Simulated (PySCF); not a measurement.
## Unknown compound

The spectra below were simulated for a compound C$_{5}$H$_{10}$O.

¹H NMR (300 MHz, computed): δ 6.73 (m, 1H), 4.30 (sept, 1H), 4.08 (m, 1H), 4.05 (m, 1H), 1.21 (d, 6H).

¹³C{¹H} NMR (computed): δ 159.7 (CH), 86.5 (CH2), 72.1 (CH), 22.5 (CH3).

[PySCF 2.14: geometry from PBE0-D3(BJ)/def2-TZVP; shieldings: GIAO B97-2/pcSseg-2; rapidly exchanging positions averaged; relativity neglected; in vacuum; a single conformation]

Scale: ¹H (σ = 31.64 ppm) and ¹³C (σ = 185.38 ppm) against TMS (reference shieldings calculated alike).

**Question.** Choose the structure that fits.
A. CC(=O)C(C)C
B. CC(C)(C)C=O
C. C=COC(C)C
D. C=CCOCC

**Answer.** C. 

1. The formula gives 1 degree of unsaturation (no ring in the answer).
2. 4 carbon signals for 5 carbons: some carbons are equivalent by symmetry or fast rotation.
3. Carbon types of the structure: 2 × CH, 1 × CH2, 2 × CH3, which accounts for all hydrogens.
4. δC 159.7: alkene carbon bearing oxygen; an sp2 carbon further deshielded by the attached heteroatom.
5. δC 86.5: β carbon of an enol-ether or enamine type C=C; the O or N lone pair pushes π density onto this β carbon and shields it.
6. δC 72.1: sp3 CH bonded to O; deshielded by the electronegative neighbour.
7. δC 22.5: methyl carbon; a saturated carbon with 1 carbon neighbour and no heteroatom attached.
8. δH 6.73: hydrogen on an alkene carbon bearing oxygen; a vinylic proton, deshielded by the sp2 carbon and the C=C anisotropy.

The others: C=CCOCC would give 5 carbon signals, not 4; CC(=O)C(C)C would give 3 signals for carbon-bound and other non-exchanging H, not 5; CC(C)(C)C=O would give 3 carbon signals, not 4.

Shifts are as computed. Against solution values, carbons near 30 ppm lie about +3 ppm off and those near 130 ppm about +7 ppm. Of 1211 compounds with measured shifts, 218 miss one by over three times the rms of a fit or turn the order of signals round; such compounds aren't used in these exercises. No couplings were computed; multiplicities are counted from neighbouring protons, with m where these are inequivalent, close in shift, in a saturated or five-membered ring or joined by F or P, and br s for small geminal =CH2 splittings.

Run times: 4 timed runs behind this (B97-2/pcSseg-2 NMR shielding; inputs of 16 atoms) took 54 to 61 s of wall time each, on one thread of Arm Neoverse V1 or Intel Xeon Platinum 8488C. The hosts were shared with other jobs.
